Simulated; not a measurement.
Species: C₆H₁₂S, charge 0, multiplicity 1. 
Structure (B3LYP-D3(BJ)/def2-TZVP minimum search):
```xyz
19

C     -0.1601    -1.7656     0.0728
C      0.8862    -1.2630    -0.9351
C      1.7815    -0.1335    -0.4123
C      1.1247     1.2326    -0.2499
S     -0.2944     1.3242     0.8900
C     -1.5291     0.4367    -0.1122
C     -1.5335    -1.0875     0.0226
H      0.2514    -1.6574     1.0786
H     -0.3187    -2.8366    -0.0764
H      0.4020    -0.9564    -1.8687
H      1.5399    -2.0974    -1.2004
H      2.6260    -0.0068    -1.0990
H      2.2053    -0.4402     0.5481
H      1.8482     1.9468     0.1468
H      0.7907     1.6171    -1.2172
H     -2.4999     0.8398     0.1779
H     -1.3621     0.7374    -1.1481
H     -2.1066    -1.4864    -0.8218
H     -2.0840    -1.3657     0.9248
```
Charge 0, spin multiplicity 1.


Quantity: enthalpy of formation at 298 K (from the atomisation energy, B3LYP-D3(BJ)/def2-TZVP harmonic zero-point and thermal terms from the program, and the atoms' enthalpies of formation in the G2/97 table; no spin-orbit terms, and no core term in the frozen-core levels), in kcal/mol. Valence correlation only, unless marked. Open shells are spin-unrestricted. No spin-orbit coupling. No relativistic terms. The coupled-cluster limit lacks core correlation, which all-electron functionals hold. CBS(X,Y): correlation extrapolated as X^-3; Hartree-Fock from the larger set. The bracket is a focal-point correction in the basis named.

Measured: -15.7 kcal/mol (CRC Handbook, as tabulated in the package chemicals); it holds spin-orbit and relativistic effects, and any other conformers, which these rows lack, and core correlation, which the frozen-core levels lack. This is an older compilation, not checked against later work.

| level | program | enthalpy of formation at 298 K (kcal/mol) | error against measurement |
|---|---|---|---|
| HF/cc-pV(D+d)Z | unnamed code | 462.7 | 478.4 |
| wB97X-V/def2-TZVPD | unnamed code | -18.1 | -2.4 |
| MP2/aug-cc-pV(T+d)Z | unnamed code | -3.7 | 12.0 |
| SCS-MP2/STO-3G | unnamed code | -92.8 | -77.1 |
| CCSD/6-31G* | unnamed code | 150.5 | 166.2 |
| RI-MP2/CBS(cc-pV(T+d)Z,cc-pV(Q+d)Z)+[CCSD(T)-MP2]/cc-pV(D+d)Z | unnamed code | -16.1 | -0.4 |
| RI-MP2/CBS(aug-cc-pV(T+d)Z,aug-cc-pV(Q+d)Z)+[CCSD(T)-MP2]/aug-cc-pV(T+d)Z | unnamed code | -14.2 | 1.5 |
